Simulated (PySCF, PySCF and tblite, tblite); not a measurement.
# C5H12N+: conformers and averaged spectra, part 2 of 2

PySCF and tblite. Atoms count from 0.

## Step 7: Shieldings, conformer 1: B97-D/cc-pVDZ

Job settings and geometry (Å):

```
{"job": {"xc": "B97-D", "basis": "cc-pVDZ", "grid": 3, "kind": "nmr", "pop": false}, "charge": 1, "multiplicity": 1}
C      0.690524    -0.212559    -2.092170
C     -0.254393     0.147324    -1.250741
N     -0.142923     0.051635     0.215819
C      0.066956    -1.356483     0.610623
C      0.987024     0.878898     0.686640
C     -1.389378     0.543405     0.833456
H      1.645963    -0.615347    -1.801006
H      0.530084    -0.111047    -3.150948
H     -1.196918     0.546916    -1.589626
H      0.998333    -1.733884     0.195075
H      0.108526    -1.437336     1.695545
H     -0.752306    -1.971032     0.240565
H      0.846267     1.911834     0.371901
H      1.924208     0.515037     0.272040
H      1.047239     0.844353     1.773171
H     -1.561540     1.582856     0.557784
H     -2.235886    -0.056384     0.502089
H     -1.320539     0.478131     1.918125
```

Standard output:

```text
coarse grid: 13936 points
cycle   1  E = -251.9584287087  dE =  6.554e-01  |g| = 5.431e-01  |ddm| = 7.897e+00
cycle   2  E = -251.7881496471  dE =  1.703e-01  |g| = 1.017e+00  |ddm| = 2.167e+00
cycle   3  E = -252.0215557302  dE = -2.334e-01  |g| = 1.775e-01  |ddm| = 1.386e+00
cycle   4  E = -252.0291699767  dE = -7.614e-03  |g| = 6.332e-02  |ddm| = 3.525e-01
cycle   5  E = -252.0301654174  dE = -9.954e-04  |g| = 2.066e-02  |ddm| = 1.092e-01
cycle   6  E = -252.0302647795  dE = -9.936e-05  |g| = 4.516e-03  |ddm| = 3.458e-02
cycle   7  E = -252.0302700912  dE = -5.312e-06  |g| = 5.820e-04  |ddm| = 7.149e-03
final grid: 202192 points
cycle   8  E = -252.0385536777  dE = -6.973e-05  |g| = 5.866e-03  |ddm| = 7.573e-02
cycle   9  E = -252.0385329210  dE =  2.076e-05  |g| = 1.148e-02  |ddm| = 2.068e-02
cycle  10  E = -252.0385600549  dE = -2.713e-05  |g| = 1.489e-03  |ddm| = 1.423e-02
cycle  11  E = -252.0385606615  dE = -6.066e-07  |g| = 2.612e-04  |ddm| = 2.369e-03
cycle  12  E = -252.0385606763  dE = -1.479e-08  |g| = 1.103e-04  |ddm| = 5.057e-04
cycle  13  E = -252.0385606794  dE = -3.114e-09  |g| = 2.018e-05  |ddm| = 2.031e-04
cycle  14  E = -252.0385606795  dE = -1.028e-10  |g| = 3.912e-06  |ddm| = 3.873e-05
converged SCF energy = -252.0385606795

GIAO shielding tensors (ppm)
atom      isotropic    diamagn.    paramagn.     s11        s22        s33       span
  0 C       78.016     256.808    -178.792    -26.585     75.040    185.593    212.177
  1 C       57.305     256.019    -198.714    -30.073     90.340    111.649    141.722
  2 N      196.395     309.866    -113.471    179.668    200.173    209.345     29.677
  3 C      137.887     249.280    -111.393    108.329    118.429    186.904     78.575
  4 C      137.894     249.279    -111.385    108.336    118.439    186.908     78.573
  5 C      138.380     248.412    -110.033    108.102    119.291    187.746     79.644
  6 H       25.795      33.486      -7.691     21.481     25.276     30.629      9.148
  7 H       25.516      28.029      -2.513     23.389     24.987     28.171      4.782
  8 H       25.297      32.706      -7.409     22.360     24.224     29.308      6.948
  9 H       28.445      32.568      -4.123     24.819     26.961     33.557      8.737
 10 H       28.716      30.990      -2.273     25.456     26.371     34.322      8.866
 11 H       28.593      30.945      -2.352     25.412     26.012     34.355      8.943
 12 H       28.593      30.943      -2.350     25.413     26.010     34.355      8.942
 13 H       28.444      32.568      -4.124     24.819     26.960     33.554      8.735
 14 H       28.716      30.987      -2.272     25.454     26.371     34.322      8.868
 15 H       28.546      30.589      -2.044     25.506     25.850     34.281      8.775
 16 H       28.545      30.590      -2.044     25.506     25.850     34.280      8.774
 17 H       28.813      30.408      -1.595     25.537     26.720     34.182      8.645
```

Wall time 21 s (1 thread of INTEL XEON PLATINUM 8581C at 2.10GHz, shared host); peak memory 0.7 GiB.

This run: HOMO -11.66 eV, LUMO -5.84 eV.

## Step 8: The ensemble: properties at B97-D/cc-pVDZ

Job settings and geometry (Å):

```
{"job": {"study": "conf", "smiles": "C=C[N+](C)(C)C", "search": {"seed": 3224, "n_embed": 60, "ff_keep": 14, "window": 3.0, "nmax": 10, "temps": [180, 230, 298.15, 330, 400], "t_ref": 298.15, "order": 0.001}, "level": {"nmr": {"xc": "B97-D", "basis": "cc-pVDZ", "grid": 3}, "change": "B97-D/cc-pVDZ; grid level 3", "top": 4}, "kind": "conf"}, "charge": 1, "multiplicity": 1}
C      0.690524    -0.212559    -2.092170
C     -0.254393     0.147324    -1.250741
N     -0.142923     0.051635     0.215819
C      0.066956    -1.356483     0.610623
C      0.987024     0.878898     0.686640
C     -1.389378     0.543405     0.833456
H      1.645963    -0.615347    -1.801006
H      0.530084    -0.111047    -3.150948
H     -1.196918     0.546916    -1.589626
H      0.998333    -1.733884     0.195075
H      0.108526    -1.437336     1.695545
H     -0.752306    -1.971032     0.240565
H      0.846267     1.911834     0.371901
H      1.924208     0.515037     0.272040
H      1.047239     0.844353     1.773171
H     -1.561540     1.582856     0.557784
H     -2.235886    -0.056384     0.502089
H     -1.320539     0.478131     1.918125
```

Standard output:

```text
conformer  sym    E(xTB)   E(DFT)   G(298.15 K)  weight  dipole/D
    1     Cs      0.000    0.000    0.000   1.0000    0.889

mean shielding (ppm) by class
class atoms           180 K      230 K   298.15 K      330 K      400 K
  0 C  0             78.016     78.016     78.016     78.016     78.016
  1 C  1             57.305     57.305     57.305     57.305     57.305
  2 N  2            196.395    196.395    196.395    196.395    196.395
  3 C  3,4,5        138.054    138.054    138.054    138.054    138.054
  4 H  6             25.795     25.795     25.795     25.795     25.795
  5 H  7             25.515     25.515     25.515     25.515     25.515
  6 H  8             25.297     25.297     25.297     25.297     25.297
  7 H  9,10,11       28.601     28.601     28.601     28.601     28.601
```

Run time: 21 s. Hardware: 1 thread of INTEL XEON PLATINUM 8581C at 2.10GHz, shared host. This counts the runs that the step sums up.

Against the first level, at 298 K (shifts, ppm; largest changes first):

```tsv
atoms	KT2/pcSseg-1	B97-D/cc-pVDZ	change
N2	81.4	73.4	-8.0
C1	142.5	137.0	-5.6
C0	120.4	116.2	-4.1
C3, C4, C5	57.6	56.2	-1.4
H9, H10, H11 and 6 more	3.35	3.26	-0.09
H7	6.41	6.35	-0.06
H6	6.08	6.07	-0.01
H8	6.57	6.57	-0.00
```

Weights: from PBE0/def2-SVP energies 1: 100 %; from B97-D/cc-pVDZ energies 1: 100 % (with a dispersion term where the level has one and the same thermal terms, so they don't follow from the SCF energies alone). Times: 62 s and 21 s.

## Step 9: Summary of results

The summary covers parts 1 to 2.

| quantity | value |
| --- | --- |
| conformers | 1; the first in weight is no. 1 (Cs), 100 % at 298 K |
| averaged ¹³C shifts (KT2/pcSseg-1) | 142.5, 120.4, 57.6 ppm |
| averaged ¹H shifts (KT2/pcSseg-1) | 6.57, 6.41, 6.08, 3.35 ppm |

In words: The search found one conformer in the window, so the averages are its own values. Going from KT2/pcSseg-1 to B97-D/cc-pVDZ moves N2 most, by 8.0 ppm.

Hardware for the timed runs behind this: one thread of Intel Xeon Platinum 8581C. The machines were shared with other jobs.
